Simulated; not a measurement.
Born–Oppenheimer molecular dynamics of C$_{2}$H$_{4}$Cl$_{2}$ (8 atoms, charge 0, multiplicity 1). It starts at the highest image of a converged band. Of that band: Neighbouring images differ by up to 1.5 eV, so the band resolves the path poorly. A vibrational analysis at the climbing image gives one clearly imaginary mode, 1413i cm⁻¹: a first-order saddle point.

Level of theory: RKS PBE0-D4/def2-SVP.

| Quantity | Value |
| --- | --- |
| ensemble | NVE (velocity Verlet) |
| time step | 0.5 fs |
| steps asked | 200 |
| starting velocities drawn for | 300 K |
| seed | 9507 |

Frames 0.5 fs apart, positions in Å, forces in eV/Å.

Velocities at 40.0 fs (Å/ps):

```
Cl -4.94 -4.14 3.85
C 4.73 9.16 -6.13
Cl -1.04 -0.81 -0.70
H 20.60 2.79 -7.24
C 18.58 6.41 -3.25
H -0.77 6.75 -6.48
H -5.17 -11.25 -13.53
H -81.83 -9.82 28.32
```

```xyz
8
Properties=species:S:1:pos:R:3:forces:R:3 time_fs=40.0 energy_less_start_eV=-0.654 T=1146
Cl -1.677 -0.939 1.298 1.93 -0.37 0.07
C -0.163 0.566 -0.565 -0.77 0.51 -0.58
Cl -0.872 -0.136 -1.958 0.19 0.13 -0.03
H -0.825 1.328 -0.108 0.58 -0.04 -0.33
C 0.927 0.082 0.026 -1.06 1.04 0.27
H 1.150 0.512 0.981 0.76 0.32 0.59
H 1.301 -0.843 -0.288 1.36 -1.38 -0.71
H -0.265 -0.804 0.913 -3.00 -0.22 0.73
8
Properties=species:S:1:pos:R:3:forces:R:3 time_fs=40.5 energy_less_start_eV=-0.801 T=1333
Cl -1.679 -0.941 1.300 1.58 -0.38 0.14
C -0.161 0.571 -0.568 -0.21 0.15 -0.43
Cl -0.872 -0.136 -1.958 0.18 0.14 -0.04
H -0.814 1.329 -0.113 0.41 0.15 -0.25
C 0.936 0.086 0.024 -1.40 0.93 -0.20
H 1.151 0.516 0.979 0.80 0.32 0.68
H 1.300 -0.850 -0.295 1.24 -1.09 -0.56
H -0.309 -0.809 0.928 -2.61 -0.22 0.65
8
Properties=species:S:1:pos:R:3:forces:R:3 time_fs=41.0 energy_less_start_eV=-0.941 T=1509
Cl -1.681 -0.943 1.302 0.94 -0.41 0.29
C -0.159 0.576 -0.571 0.35 -0.22 -0.30
Cl -0.873 -0.136 -1.959 0.17 0.14 -0.05
H -0.802 1.331 -0.117 0.22 0.36 -0.15
C 0.945 0.089 0.023 -1.64 0.69 -0.62
H 1.153 0.521 0.978 0.82 0.29 0.70
H 1.302 -0.860 -0.304 1.07 -0.66 -0.37
H -0.360 -0.815 0.945 -1.93 -0.19 0.49
8
Properties=species:S:1:pos:R:3:forces:R:3 time_fs=41.5 energy_less_start_eV=-1.036 T=1628
Cl -1.684 -0.945 1.304 -0.11 -0.49 0.55
C -0.156 0.580 -0.574 0.87 -0.58 -0.19
Cl -0.873 -0.137 -1.959 0.15 0.15 -0.06
H -0.790 1.333 -0.122 0.03 0.57 -0.05
C 0.954 0.093 0.021 -1.80 0.38 -0.96
H 1.157 0.526 0.979 0.81 0.23 0.64
H 1.306 -0.871 -0.314 0.87 -0.15 -0.15
H -0.415 -0.821 0.963 -0.82 -0.11 0.21
8
Properties=species:S:1:pos:R:3:forces:R:3 time_fs=42.0 energy_less_start_eV=-1.044 T=1635
Cl -1.686 -0.947 1.306 -1.71 -0.61 0.94
C -0.154 0.585 -0.578 1.33 -0.91 -0.09
Cl -0.874 -0.137 -1.960 0.15 0.15 -0.06
H -0.777 1.337 -0.127 -0.14 0.76 0.04
C 0.962 0.096 0.019 -1.91 0.08 -1.18
H 1.164 0.532 0.981 0.78 0.14 0.49
H 1.313 -0.883 -0.324 0.67 0.35 0.07
H -0.473 -0.827 0.981 0.83 0.03 -0.21
8
Properties=species:S:1:pos:R:3:forces:R:3 time_fs=42.5 energy_less_start_eV=-0.935 T=1494
Cl -1.688 -0.949 1.308 -3.87 -0.80 1.49
C -0.151 0.589 -0.581 1.69 -1.17 0.00
Cl -0.874 -0.137 -1.960 0.14 0.16 -0.05
H -0.765 1.343 -0.132 -0.28 0.90 0.11
C 0.970 0.100 0.017 -1.97 -0.19 -1.30
H 1.172 0.538 0.985 0.74 0.03 0.29
H 1.321 -0.894 -0.334 0.49 0.81 0.26
H -0.528 -0.833 0.999 3.05 0.24 -0.80
8
Properties=species:S:1:pos:R:3:forces:R:3 time_fs=43.0 energy_less_start_eV=-0.719 T=1222
Cl -1.691 -0.952 1.310 -6.35 -1.02 2.11
C -0.148 0.593 -0.584 1.95 -1.35 0.10
Cl -0.875 -0.138 -1.960 0.14 0.18 -0.04
H -0.753 1.351 -0.137 -0.36 0.98 0.14
C 0.977 0.104 0.014 -2.00 -0.39 -1.31
H 1.182 0.544 0.989 0.68 -0.08 0.04
H 1.331 -0.903 -0.344 0.34 1.19 0.42
H -0.576 -0.839 1.015 5.59 0.50 -1.46
8
Properties=species:S:1:pos:R:3:forces:R:3 time_fs=43.5 energy_less_start_eV=-0.486 T=933
Cl -1.694 -0.954 1.313 -8.51 -1.22 2.65
C -0.145 0.597 -0.588 2.10 -1.42 0.21
Cl -0.875 -0.138 -1.961 0.15 0.19 -0.02
H -0.743 1.361 -0.141 -0.38 0.96 0.13
C 0.984 0.107 0.012 -2.00 -0.52 -1.25
H 1.193 0.550 0.993 0.61 -0.19 -0.22
H 1.341 -0.909 -0.352 0.22 1.47 0.54
H -0.611 -0.844 1.027 7.80 0.73 -2.04
8
Properties=species:S:1:pos:R:3:forces:R:3 time_fs=44.0 energy_less_start_eV=-0.374 T=796
Cl -1.698 -0.956 1.315 -9.47 -1.31 2.87
C -0.141 0.601 -0.591 2.13 -1.39 0.32
Cl -0.875 -0.138 -1.961 0.17 0.21 0.01
H -0.733 1.374 -0.145 -0.33 0.87 0.08
C 0.991 0.111 0.009 -1.97 -0.59 -1.14
H 1.206 0.555 0.997 0.54 -0.29 -0.47
H 1.352 -0.912 -0.359 0.13 1.66 0.62
H -0.627 -0.847 1.034 8.80 0.84 -2.29
8
Properties=species:S:1:pos:R:3:forces:R:3 time_fs=44.5 energy_less_start_eV=-0.467 T=910
Cl -1.702 -0.959 1.318 -8.75 -1.23 2.66
C -0.136 0.604 -0.594 2.08 -1.27 0.44
Cl -0.876 -0.139 -1.961 0.19 0.24 0.05
H -0.724 1.388 -0.149 -0.23 0.69 -0.01
C 0.997 0.114 0.005 -1.92 -0.59 -1.00
H 1.221 0.560 0.999 0.46 -0.37 -0.70
H 1.363 -0.910 -0.365 0.06 1.74 0.65
H -0.622 -0.847 1.036 8.10 0.78 -2.10
8
Properties=species:S:1:pos:R:3:forces:R:3 time_fs=45.0 energy_less_start_eV=-0.708 T=1209
Cl -1.707 -0.962 1.321 -6.70 -1.01 2.11
C -0.132 0.607 -0.597 1.94 -1.07 0.54
Cl -0.876 -0.139 -1.962 0.22 0.26 0.10
H -0.715 1.405 -0.153 -0.09 0.46 -0.12
C 1.003 0.118 0.002 -1.85 -0.53 -0.84
H 1.236 0.564 1.000 0.39 -0.41 -0.88
H 1.374 -0.905 -0.369 0.03 1.73 0.65
H -0.597 -0.846 1.033 6.06 0.58 -1.56
8
Properties=species:S:1:pos:R:3:forces:R:3 time_fs=45.5 energy_less_start_eV=-0.961 T=1528
Cl -1.712 -0.964 1.324 -4.15 -0.75 1.44
C -0.126 0.610 -0.600 1.75 -0.83 0.63
Cl -0.877 -0.139 -1.962 0.25 0.29 0.16
H -0.707 1.422 -0.157 0.06 0.20 -0.24
C 1.008 0.121 -0.002 -1.78 -0.43 -0.67
H 1.253 0.567 0.999 0.32 -0.43 -1.01
H 1.385 -0.895 -0.372 0.03 1.62 0.60
H -0.558 -0.844 1.027 3.52 0.33 -0.91
```

Of the whole run (100 fs, mean temperature of the second half 1570 K): The conserved energy stayed within 1.3 meV per atom of its start (net change 0.31 meV per atom), so the integration is sound. The system heated up, since it started high on the potential surface and ran downhill. A run of 0.1 ps of so small a system gives no equilibrium averages. The orbitals stay closed-shell, which can raise the energy where a bond breaks towards radicals; this wasn't checked here.

Time of the run: 5.5 min on 2 threads of Arm Neoverse V1, on a shared host, peak memory 0.16 GiB.
